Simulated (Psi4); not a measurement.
# CH5Al (SMILES [CH3][AlH2]) at MP2/def2-SVP (density fitting, density fitting for correlation, sweep point 1)

What is the energy change on altering one bond length of CH5Al at MP2/def2-SVP (density fitting, density fitting for correlation, sweep point 1)? 

Program for the calculation: Psi4 1.11.

## 1. The structure to begin with

CH5Al has 7 atoms, charge 0, and is taken as a singlet. As SMILES, `[CH3][AlH2]`. The shape is that of a PBE0-D4/def2-TZVP optimisation.

Bond lengths: C1–Al2 1.950 Å, C1–H3 1.093 Å, C1–H4 1.097 Å, C1–H5 1.093 Å, Al2–H6 1.590 Å, Al2–H7 1.590 Å. Angles: C1–Al2–H6 120.6°, C1–Al2–H7 120.6°, Al2–C1–H3 112.6°, Al2–C1–H4 109.5°, Al2–C1–H5 112.5°, H6–Al2–H7 118.8°, H3–C1–H4 106.7°, H3–C1–H5 108.6°, H4–C1–H5 106.6°.

## 2. A single-point energy at MP2/def2-SVP (density fitting, density fitting for correlation, sweep point 1)

job.inp reads:

```
memory 1600 MB

molecule {
  0 1
  C     -0.448500    -0.695600    -0.355500
  Al     0.562900     0.778300     0.424700
  H     -1.063100    -1.219600     0.380800
  H     -1.134400    -0.306400    -1.118200
  H      0.193400    -1.425500    -0.855600
  H      0.016000     1.549300     1.703400
  H      1.934800     1.251600    -0.225400
  symmetry c1
}

set {
  basis def2-SVP
  puream true
  scf_type df
  num_frozen_docc 6
}

energy("mp2")
```

Run with:

```
$ psi4 job.inp job.out -n 1
```

job.out:

```text
[...]
  Running in c1 symmetry.
[...]
  Nuclear repulsion =   50.618451726653156
[...]
  Multiplicity = 1
[...]
  Nalpha       = 12
  Nbeta        = 12
[...]
    Number of basis functions: 57
[...]
   @DF-RHF iter   1:  -282.50490822912224   -7.27942e-01   5.97773e-03 ADIIS/DIIS
[...]
   @DF-RHF iter  10:  -282.57561436449316   -1.93268e-12   3.20441e-09 DIIS
[...]
    Orbital Energies [Eh]
    ---------------------
    Doubly Occupied:
       1A    -58.438964     2A    -11.200257     3A     -4.876485
       4A     -3.195474     5A     -3.191904     6A     -3.191574
       7A     -0.911992     8A     -0.547450     9A     -0.545230
      10A     -0.540265    11A     -0.419425    12A     -0.411504
[...]
  @DF-RHF Final Energy:  -282.57561436449316
   => Energetics <=
    Nuclear Repulsion Energy =             50.6184517266531557
    One-Electron Energy =                -491.4470823753423474
    Two-Electron Energy =                 158.2530162841960646
    Total Energy =                       -282.5756143644931058
[...]
 Multipole Moments:
 ------------------------------------------------------------------------------------
     Multipole            Electronic (a.u.)      Nuclear  (a.u.)        Total (a.u.)
 ------------------------------------------------------------------------------------
 L = 1.  Multiply by 2.5417464519 to convert [e a0] to [Debye]
 Dipole X            :          1.2730988           -1.4049734           -0.1318746
 Dipole Y            :          1.7278441           -1.9307177           -0.2028737
 Dipole Z            :          1.0061614           -1.1061640           -0.1000026
 Magnitude           :                                                    0.2618189
[...]
```

Run time: 3.3 s. Hardware: 1 thread of Intel Xeon Platinum 8259CL at 2.50GHz (Skylake/Cascade Lake), shared host; peak memory 0.19 GiB.

## 3. The distorted shape at the same level

ch5al.dat reads:

```
memory 1600 MB

molecule {
  0 1
  C     -0.311339    -0.773429    -0.202981
  Al     0.700061     0.700471     0.577219
  H     -0.925939    -1.297429     0.533319
  H     -1.134400    -0.306400    -1.118200
  H      0.330561    -1.503329    -0.703081
  H      0.153161     1.471471     1.855919
  H      2.071961     1.173771    -0.072881
  symmetry c1
}

set basis def2-SVP
set puream true
set scf_type df
set num_frozen_docc 6

e = energy("mp2")
print_variables()
```

Run with:

```
$ psi4 -n 1 ch5al.dat ch5al.out
```

ch5al.out:

```text
[...]
  Running in c1 symmetry.
[...]
  Nuclear repulsion =   49.912739190483535
[...]
  Multiplicity = 1
[...]
  Nalpha       = 12
  Nbeta        = 12
[...]
    Number of basis functions: 57
[...]
   @DF-RHF iter   1:  -282.48393771425020   -8.19339e-01   5.76401e-03 ADIIS/DIIS
[...]
   @DF-RHF iter  10:  -282.55485811158104   -3.41061e-12   4.39814e-09 DIIS
[...]
    Orbital Energies [Eh]
    ---------------------
    Doubly Occupied:
       1A    -58.440863     2A    -11.223589     3A     -4.878192
       4A     -3.197207     5A     -3.193642     6A     -3.193328
       7A     -0.894563     8A     -0.550454     9A     -0.549300
      10A     -0.499595    11A     -0.420441    12A     -0.412444
[...]
  @DF-RHF Final Energy:  -282.55485811158104
   => Energetics <=
    Nuclear Repulsion Energy =             49.9127391904835349
    One-Electron Energy =                -490.0279570815123975
    Two-Electron Energy =                 157.5603597794477935
    Total Energy =                       -282.5548581115810975
[...]
 Multipole Moments:
 ------------------------------------------------------------------------------------
     Multipole            Electronic (a.u.)      Nuclear  (a.u.)        Total (a.u.)
 ------------------------------------------------------------------------------------
 L = 1.  Multiply by 2.5417464519 to convert [e a0] to [Debye]
 Dipole X            :          1.4451331           -1.5217507           -0.0766176
 Dipole Y            :          1.6329662           -1.8644550           -0.2314888
 Dipole Z            :          1.1969687           -1.2360169           -0.0390482
 Magnitude           :                                                    0.2469455
[...]
```

Run time: 2.7 s. Hardware: 1 thread of Intel Xeon Platinum 8259CL at 2.50GHz (Skylake/Cascade Lake), shared host; peak memory 0.19 GiB.

## 4. Summary of results

At MP2/def2-SVP (density fitting, density fitting for correlation, sweep point 1), 6 core orbitals frozen:

```
                                                         quantity          value
                                        first shape: total energy  -282.79433 Eh
                 first shape: HOMO energy (Hartree–Fock orbitals)      -11.20 eV
                 first shape: LUMO energy (Hartree–Fock orbitals)        1.49 eV
               first shape: HOMO–LUMO gap (Hartree–Fock orbitals)       12.68 eV
         first shape: correlation energy (6 core orbitals frozen)     -218.7 mEh
                                    distorted shape: total energy  -282.77505 Eh
             distorted shape: HOMO energy (Hartree–Fock orbitals)      -11.22 eV
             distorted shape: LUMO energy (Hartree–Fock orbitals)        1.46 eV
           distorted shape: HOMO–LUMO gap (Hartree–Fock orbitals)       12.69 eV
     distorted shape: correlation energy (6 core orbitals frozen)     -220.2 mEh
energy change with the C1–H4 bond stretched from 1.097 to 1.316 Å       0.525 eV
```

**Reading.** With the C1–H4 bond stretched from 1.097 to 1.316 Å the energy rises by 0.52 eV (12.1 kcal/mol). The first shape isn't relaxed at this level, so the change isn't measured from a minimum.
